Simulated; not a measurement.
**Rock-salt SrSe**

The numbers are results of PBE0+SOC (plane waves, PAW), not measurements.

Numerical settings: plane-wave cutoff 460 eV, 6×6×6 k mesh, Fermi–Dirac smearing 0.01 eV, PAW data made under PBE.

Cell: measured lattice: a = 6.2340 Å, b = 6.2340 Å, c = 6.2340 Å, α = 90.00°, β = 90.00°, γ = 90.00°.

For rock-salt SrSe, the band gap is 3.58 eV (on the SCF k mesh) (indirect). The smallest direct gap on the k points sampled is 4.25 eV and the direct gap at Γ is 4.46 eV.

Note: cell and atoms aren't relaxed at this level (pressure 0.8 GPa).

Computed values are for the static lattice.

Computing time: about 2.9 core-minutes (a rough figure).
